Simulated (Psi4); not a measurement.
**Two attempts at MgCl2 (SMILES [Cl][Mg][Cl])**

Wanted: a single-point energy of MgCl2, DLPNO-MP2/aug-cc-pVDZ-DK (sfX2C, density fitting, density fitting for correlation, pno convergence loose).

Program for the calculation: Psi4 1.11.

5 further runs of the same task are left out: 5 set aside as unsound or not needed.

## (1) Starting point

The species is MgCl2 (3 atoms), meant as a singlet with charge 0. As SMILES, `[Cl][Mg][Cl]`. Geometry: a GFN2-xTB relaxation, a rough one for these elements and not checked as a minimum.

Bond lengths: Mg1–Cl2 2.121 Å, Mg1–Cl3 2.119 Å. Angles: Cl2–Mg1–Cl3 178.9°.

## (2) Try one

Contents of cl2mg.in:

```
memory 1.6 GB

molecule {
  1 1
  Mg    -0.012090    -0.006970    -0.000690
  Cl    -0.010090    -0.016320     2.119970
  Cl     0.022170     0.023290    -2.119290
  symmetry c1
}

set {
  basis           aug-cc-pVDZ-DK
  freeze_core     true
  pno_convergence loose
  scf_type        df
  relativistic    x2c
}

e = energy('dlpno-mp2')
print_variables()
```

On the command line:

```sh
$ psi4 -n 1 cl2mg.in cl2mg.out
```

cl2mg.out:

```text
Psi4 1.11 release

qcelemental.exceptions.ValidationError: Inconsistent or unspecified chg/mult: sys chg: None, frag chg: [1.0], sys mult: None, frag mult: [1]

Printing out the relevant lines from the Psithon --> Python processed input file:
    from psi4.driver.wrapper_database import database, db, DB_RGT, DB_RXN
    from psi4.driver.wrapper_autofrag import auto_fragments
    psi4_io = core.IOManager.shared_object()
    core.set_memory_bytes(1600000000)

--> geometry("""
      1 1
      Mg    -0.012090    -0.006970    -0.000690
      Cl    -0.010090    -0.016320     2.119970
      Cl     0.022170     0.023290    -2.119290
      symmetry c1

!----------------------------------------------------------------------------------!
!                                                                                  !
!  Inconsistent or unspecified chg/mult: sys chg: None, frag chg: [1.0], sys mult: !
!     None, frag mult: [1]                                                         !
!                                                                                  !
!----------------------------------------------------------------------------------!

    Psi4 run time: 0:00:00.00
```

It took 0.77 s on 1 thread of Intel Xeon 6975P-C (Granite Rapids), shared host; peak memory 0.13 GiB.

## (3) Diagnosis

The program refused the input.

The log says `qcelemental.exceptions.ValidationError: Inconsistent or unspecified chg/mult: sys chg: None, frag chg: [1.0], sys mult: None, frag mult: [1]`. What is wrong: charge and multiplicity as typed don't fit the electron count or the species meant. To mend it: charge 0 in place of 1. That is the species meant; for the charge typed, the multiplicity would have to change.

## (4) Second attempt

Contents of cl2mg.inp:

```
memory 1.6 GB

molecule system {
  Mg    -0.012090    -0.006970    -0.000690
  Cl    -0.010090    -0.016320     2.119970
  Cl     0.022170     0.023290    -2.119290
  symmetry c1
}

set {
  basis           aug-cc-pVDZ-DK
  freeze_core     true
  pno_convergence loose
  scf_type        df
  relativistic    x2c
}

energy("dlpno-mp2")
```

On the command line:

```sh
$ psi4 -i cl2mg.inp -o cl2mg.out -n 1
```

cl2mg.out:

```text
[...]
  Running in c1 symmetry.
[...]
  Nuclear repulsion =  137.919675666028382
[...]
  Multiplicity = 1
[...]
  Nalpha       = 23
  Nbeta        = 23
[...]
    Number of basis functions: 81
[...]
    WARNING: The X2C and Dirac Hamiltonians have substatially different eigenvalues!
             This is probably caused by the recontraction of the basis set.
[...]
   @DF-RHF iter   1: -1121.85735435263928   -6.62374e-01   3.55730e-03 ADIIS/DIIS
[...]
    Orbital Energies [Eh]
    ---------------------
    Doubly Occupied:
       1A   -105.179069     2A   -105.178982     3A    -49.185061
       4A    -10.599166     5A    -10.599046     6A     -8.000798
       7A     -8.000676     8A     -7.999042     9A     -7.999042
      10A     -7.998926    11A     -7.998926    12A     -3.853478
      13A     -2.361066    14A     -2.359777    15A     -2.359777
      16A     -1.066683    17A     -1.061528    18A     -0.515409
      19A     -0.485131    20A     -0.458532    21A     -0.458531
      22A     -0.453766    23A     -0.453764
[...]
  @DF-RHF Final Energy: -1121.90953403695516
   => Energetics <=
    Nuclear Repulsion Energy =            137.9196756660283825
    One-Electron Energy =               -1830.4060659913625386
    Two-Electron Energy =                 570.5768562883791901
    Total Energy =                      -1121.9095340369549376
[...]
 Multipole Moments:
 ------------------------------------------------------------------------------------
     Multipole            Electronic (a.u.)      Nuclear  (a.u.)        Total (a.u.)
 ------------------------------------------------------------------------------------
 L = 1.  Multiply by 2.5417464519 to convert [e a0] to [Debye]
 Dipole X            :          0.0339991            0.0100054            0.0440045
 Dipole Y            :         -0.0026632           -0.0004924           -0.0031556
 Dipole Z            :          0.0000000           -0.0000000            0.0000000
 Magnitude           :                                                    0.0441175
[...]
  @LMP2 iter   5:  -0.317877936797 -1.128e-08  2.391e-07
[...]
```

Wall time 2.4 s (1 thread of Intel Xeon 6975P-C (Granite Rapids), shared host); peak memory 0.28 GiB.

## (5) What came out

Level: DLPNO-MP2/aug-cc-pVDZ-DK (sfX2C, density fitting, density fitting for correlation, pno convergence loose).

| quantity | value |
| --- | --- |
| total energy | -1122.22747 Eh |
| HOMO energy (Hartree–Fock orbitals) | -12.35 eV |
| LUMO energy (Hartree–Fock orbitals) | 0.16 eV |
| HOMO–LUMO gap (Hartree–Fock orbitals) | 12.51 eV |
| correlation energy (15 core orbitals frozen) | -317.9 mEh |
